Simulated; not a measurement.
Which YAML input does this script hand to the engine? (unnamed code through its Python package)

`c4h5no.py`:
```python
# -*- coding: utf-8 -*-
'''Electronic structure of the C4H5NO molecule.'''

import warnings

import dft
import numpy as np


def main():
    warnings.simplefilter('ignore', dft.DeckWarning)

    mol = (
        dft.Crystal.molecule()
        .atom('N', [1.8074, -0.1056, -0.0014])
        .atom('C', [0.4677, -0.0671, -0.066])
        .atom('C', [-0.3794, 0.7994, 0.6522])
        .atom('C', [-1.6609, 0.4757, 0.2658])
        .atom('O', [-1.6454, -0.5343, -0.6447])
        .atom('C', [-0.3391, -0.8592, -0.8448])
        .atom('H', [2.3174, 0.3939, 0.7208])
        .atom('H', [2.3373, -0.8655, -0.418])
        .atom('H', [-0.1051, 1.5663, 1.3609])
        .atom('H', [-2.64, 0.8498, 0.5296])
        .atom('H', [-0.1599, -1.6533, -1.5544])
    )

    model = (
        mol.calculation()
        .basis(gaussian='cc-pVDZ')
        .functional('r2scan', dispersion='d4')
        .forces()
    )
    res = model.run()
    rep = res.report

    print(f'E = {rep["free_energy_ev"]:.6f} eV = {rep["free_energy_ev"] / 27.211386246:.7f} Ha')
    print('converged:', rep['converged'], ' doubts:', rep['published_state_doubts'] or 'none')

    state = rep['mean_field']['state']
    print(f'mean field: {state["energy"]["hartree"]:.7f} Ha, <S^2> = {abs(state["spin_squared"]):.4f}, stability: {state.get("stability", {}).get("kind")}')

    symbols = [site.symbol for site in mol.cartesian_sites]
    forces = np.array(rep['forces_ev_ang'])
    print('largest force', round(float(np.linalg.norm(forces, axis=1).max()), 4), 'eV/A, rms', round(float(np.sqrt((forces ** 2).mean())), 4))

    charges = rep['charge_distribution']
    dipole = np.array(charges['dipole_moment_e_ang']) * 4.803205
    print('dipole (D): {:.3f} {:.3f} {:.3f}, length {:.3f}'.format(*dipole, np.linalg.norm(dipole)))
    print('atom  Mulliken   Lowdin')
    for symbol, m, l in zip(symbols, charges['mulliken_charges_e'], charges['lowdin_charges_e']):
        print(f'{symbol:4s} {m:9.3f} {l:8.3f}')


if __name__ == '__main__':
    main()
```

```console
$ python c4h5no.py
E = -7761.673106 eV = -285.2362256 Ha
converged: True  doubts: none
mean field: -285.2340620 Ha, <S^2> = 0.0000, stability: minimum
largest force 2.6457 eV/A, rms 0.5738
dipole (D): 2.106 0.058 0.881, length 2.283
atom  Mulliken   Lowdin
N       -0.176    0.273
C        0.005   -0.257
C       -0.055   -0.084
C        0.123   -0.143
O       -0.185    0.385
C        0.090   -0.198
H        0.100    0.002
H        0.100    0.004
H       -0.013    0.020
H        0.014    0.001
H       -0.001   -0.004
```

`input.yaml`:
```yaml
crystal:
  periodic: [false, false, false]
  atoms:
    - { symbol: "N", position_ang: [1.8074, -0.1056, -0.0014] }
    - { symbol: C, position_ang: [0.4677, -0.0671, -0.066] }
    - { symbol: C, position_ang: [-0.3794, 0.7994, 0.6522] }
    - { symbol: C, position_ang: [-1.6609, 0.4757, 0.2658] }
    - { symbol: O, position_ang: [-1.6454, -0.5343, -0.6447] }
    - { symbol: C, position_ang: [-0.3391, -0.8592, -0.8448] }
    - { symbol: H, position_ang: [2.3174, 0.3939, 0.7208] }
    - { symbol: H, position_ang: [2.3373, -0.8655, -0.418] }
    - { symbol: H, position_ang: [-0.1051, 1.5663, 1.3609] }
    - { symbol: H, position_ang: [-2.64, 0.8498, 0.5296] }
    - { symbol: H, position_ang: [-0.1599, -1.6533, -1.5544] }
basis:
  gaussian: { orbitals: cc-pVDZ }
hamiltonian:
  xc: r2scan
  dispersion: d4
output:
  forces: true
```

The program run on that file:
```console
$ dft run input.yaml --threads 1 --pin off --max-ram 4096MiB --backend cpu --events-out ev --progress --plain --runs-dir out
Engine: dft, aarch64-unknown-linux-gnu
Functional definition: r2SCAN
  parameter k0 = 0.174
  parameter k1 = 0.065
  parameter a1 = 4.9479
  exchange = r2scan_x(k0 = k0, k1 = k1, a1 = a1)
  correlation = r2scan_c
1343 factors; their error is unknown
mean field evaluation 1: about -7753.5984 eV, gradient 5.8e1 eV
mean field evaluation 2: about -7747.1444 eV, gradient 7.8e1 eV
mean field evaluation 4: about -7761.6078 eV, gradient 5.3e0 eV
mean field evaluation 8: about -7761.6652 eV, gradient 5.2e-2 eV
mean field evaluation 16: about -7761.6142 eV, gradient 4.5e-4 eV
mean field -7761.61422244 eV, -285.2340616635 hartree, gradient 1.1e-5 eV, S^2 0.000000; 0 other end points of the search recorded, 0 dependent functions left out
the calculation of the forces begins
reference -7761.61423140 eV, -285.2340619930 hartree; 22, 22 occupied and 87, 87 virtual orbitals, 1343 factors
Total energy: -7761.67310595 eV, -285.2362255928 hartree
Atom 0 at     1.807400    -0.105600    -0.001400 Å, force     2.639484     0.176380     0.042425 eV/Å
Atom 1 at     0.467700    -0.067100    -0.066000 Å, force    -0.454592    -0.703689    -0.366851 eV/Å
Atom 2 at    -0.379400     0.799400     0.652200 Å, force    -1.250228     0.272709     0.140875 eV/Å
Atom 3 at    -1.660900     0.475700     0.265800 Å, force     0.262140    -0.173337    -0.157409 eV/Å
Atom 4 at    -1.645400    -0.534300    -0.644700 Å, force    -0.595040     0.479307     0.319787 eV/Å
Atom 5 at    -0.339100    -0.859200    -0.844800 Å, force     0.032792    -0.195504    -0.141039 eV/Å
Atom 6 at     2.317400     0.393900     0.720800 Å, force    -0.367697    -0.124500    -0.100810 eV/Å
Atom 7 at     2.337300    -0.865500    -0.418000 Å, force    -0.355455     0.114970     0.091649 eV/Å
Atom 8 at    -0.105100     1.566300     1.360900 Å, force     0.132605     0.207316     0.207009 eV/Å
Atom 9 at    -2.640000     0.849800     0.529600 Å, force    -0.168739     0.093160     0.073390 eV/Å
Atom 10 at    -0.159900    -1.653300    -1.554400 Å, force     0.124731    -0.146811    -0.109026 eV/Å
Dipole moment:     0.438359     0.012177     0.183493 e Å
```

Reading the output:
- Total energies depend on the basis set; only differences at equal settings carry meaning.
- The geometry is a force-field or estimated start, not a minimum of this method, and the basis set is short of its limit.
- The Löwdin charges here are taken after orthogonalising the functions within each atom; they differ from plain Löwdin charges, and their signs can be unphysical.
- Wall time of the script: 7.6 s on 1 thread of Arm Neoverse V1 (shared host), peak memory 0.24 GiB.

(A comment or docstring line of the script was reworded after the run, the code is as it ran; lines on the test bed's own set-up are left out of the output.)
